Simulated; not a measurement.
Strength of the C–C bond: C5H6O → C2H3O + C3H3

Species: C5H6O (4-pentyne-2-one) `C#CCC(C)=O`, singlet; C2H3O (acetyl radical) `C[C]=O`, doublet; C3H3 (propargyl radical) `[CH]=C=C`, doublet. 

Shapes, held fixed at every level: PBE0-D4/def2-TZVP. Flexible molecules stand in one conformer, not always the lowest. Programs: an electronic-structure code. The zero-point and thermal change to 298 K, harmonic and unscaled (PBE0-D4/def2-TZVP), is -19.0 kJ/mol.

| level | kind | ΔH(298 K) (kJ/mol) |
| --- | --- | --- |
| HF/def2-SVP | Hartree–Fock | +191.2 |
| PBE-D4/def2-TZVPP | GGA | +277.4 |
| B3LYP-D4/def2-TZVPP | global hybrid | +267.5 |
| BHLYP-D4/def2-TZVPP | global hybrid | +270.3 |
| r2SCAN0-D4/def2-TZVPP | global hybrid | +265.1 |
| wB97M-V/def2-TZVPP | range-separated hybrid | +297.3 |
| B2PLYP/def2-TZVPP | double hybrid | +275.8 |

B2PLYP/def2-TZVPP gives ΔH(298 K) = +275.8 kJ/mol; the levels span +191.2 to +297.3. The median of the levels is +270.3. Hartree–Fock misses the correlation of the pair that is broken and comes out low. No measured value is set beside it here. Spin contamination: C3H3 (⟨S²⟩ up to 0.96). Open shells run unrestricted unless RO is named.

Cost: 24 timed runs behind this (inputs of 6 to 12 atoms) needed 0.75 to 97 s of wall time each (median 2.8 s), on 2 to 4 threads of Arm Neoverse V2 or Intel Xeon 6975P-C (where recorded). Some hosts were shared, and the program was a development build.
